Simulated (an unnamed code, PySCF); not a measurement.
System: sum formula SiH₂ClF, net charge 0, singlet state. 
Structure (B3LYP-D3(BJ)/def2-TZVP (unnamed code) minimum search):
SMILES: F[SiH2]Cl
```xyz
5

Si    -0.6602    -0.3653    -0.0183
F     -1.3303     1.0796    -0.1089
Cl     1.3732    -0.1459     0.0740
H     -1.0030    -1.1093    -1.2389
H     -1.1251    -1.0119     1.2173
```
Charge 0, spin multiplicity 1.


Quantity: enthalpy of formation at 298 K (from the atomisation energy, B3LYP-D3(BJ)/def2-TZVP harmonic zero-point and thermal terms from PySCF, and the atoms' enthalpies of formation in the G2/97 table, which holds older values for B and Si; no spin-orbit terms, and no core term in the frozen-core levels), in kcal/mol. Correlated levels leave the core frozen unless marked. Open shells are spin-unrestricted. No spin-orbit coupling. No relativistic terms. FCI takes restricted orbitals. The coupled-cluster limit lacks core correlation, which all-electron functionals hold. CBS(X,Y): correlation extrapolated as X^-3; Hartree-Fock from the larger set. The bracket is a focal-point correction in the basis named.

```
level                                                                 program  enthalpy of formation at 298 K (kcal/mol)  minus last row
-------------------------------------------------------------  --------------  -----------------------------------------  --------------
HF/aug-cc-pV(D+d)Z                                                    unnamed                                      -27.6           106.2
HF/cc-pV(D+d)Z                                                        unnamed                                      -21.7           112.1
HF-D4/def2-TZVPD                                                PySCF + dftd4                                      -43.6            90.2
revPBE-D4/def2-TZVPD                                          unnamed + dftd4                                     -118.5            15.3
PBE0-D3(BJ)/def2-TZVP                                         unnamed + dftd3                                     -123.1            10.7
PBE0-D4/def2-TZVPD                                            unnamed + dftd4                                     -122.9            10.9
BHLYP-D4/def2-TZVPD                                           unnamed + dftd4                                     -117.5            16.3
r2SCAN0/def2-TZVPD                                                    unnamed                                     -123.0            10.8
MN15-D3(BJ)/def2-TZVPD                                          PySCF + dftd3                                     -136.3            -2.5
HSE06/def2-TZVPD                                                      unnamed                                     -121.6            12.2
wB97M-V/def2-TZVPD                                                    unnamed                                     -130.4             3.4
wB97X/def2-TZVPD                                                      unnamed                                     -129.8             4.0
B2PLYP-D4/def2-TZVPD                                          unnamed + dftd4                                     -124.8             9.0
MP2/STO-3G                                                            unnamed                                      -91.3            42.5
MP2/CBS(cc-pV(T+d)Z,cc-pV(Q+d)Z)                                      unnamed                                     -143.1            -9.3
RI-MP2/cc-pV(T+d)Z                                                    unnamed                                     -128.7             5.1
CCSD/cc-pV(Q+d)Z                                                      unnamed                                     -123.0            10.8
CCSD(T)/aug-cc-pV(D+d)Z                                               unnamed                                     -101.0            32.8
FCI/STO-3G                                                            unnamed                                     -101.1            32.7
RI-MP2/CBS(cc-pV(T+d)Z,cc-pV(Q+d)Z)+[CCSD(T)-MP2]/cc-pV(Q+d)Z         unnamed                                     -133.4             0.4
CCSD(T)/CBS(cc-pV(T+d)Z,cc-pV(Q+d)Z)                                  unnamed                                     -133.8             0.0
```
